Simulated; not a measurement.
# ZrPt: from a trial structure to a relaxed crystal

These are results of DFT PBE, scalar-relativistic, plane waves, PAW, not measurements. Cutoff 420 eV, Γ-centred k mesh, Gaussian smearing, no spin polarisation in the final step.

ZrPt was placed on the zinc blende structure type (F-43m, No. 216), with Zr in place of Zn, Pt in place of S, at a guessed volume.

```
CELL_PARAMETERS angstrom
0.00000 2.72500 2.72500
2.72500 0.00000 2.72500
2.72500 2.72500 0.00000
ATOMIC_POSITIONS crystal
Zr 0.00000 0.00000 0.00000
Pt 0.75000 0.75000 0.75000
```

Cell and atoms relax at zero pressure; the relaxation can't lower the symmetry of the start. After a coarse first stage the cell is made exact in the group found at 0.06 Å.

The zero of energy is the elements' standard structures at the same level; no fitted shifts are applied.

Q: Describe the relaxed structure.

A: It keeps F-43m (No. 216). The result has the zinc blende structure. Conventional cell: a = 6.024 Å. Zr is coordinated by 4 Pt at 2.61 Å; Pt is coordinated by 4 Zr at 2.61 Å.

Space group F-43m (No. 216). a = 6.024 Å, b = 6.024 Å, c = 6.024 Å, α = 90.00°, β = 90.00°, γ = 90.00°
```tsv
atom	site	symmetry	x	y	z
Zr	4a	-43m	0.0000	0.0000	0.0000
Pt	4c	-43m	0.2500	0.2500	0.2500
```

Q: What are its volume, energy, density and gap?

A: The volume per atom is 27.32 Å³. The density is 8.70 g/cm³ and the energy over the elements is -0.24 eV/atom. The gap on the 16×16×16 mesh is 0 eV (a metal).

The final run used a 16×16×16 mesh on its 2-atom cell and 0.10 eV smearing. For metals, differences of a few meV/atom aren't resolved. Spin–orbit coupling is left out. Symmetry constrained the relaxation, so the result can be a saddle point. The steps took of the order of 23 core-seconds in all.

Cost: 3 runs of about 0.39 core-minutes in all, on Intel Xeon 6975P-C (Granite Rapids) (shared hosts).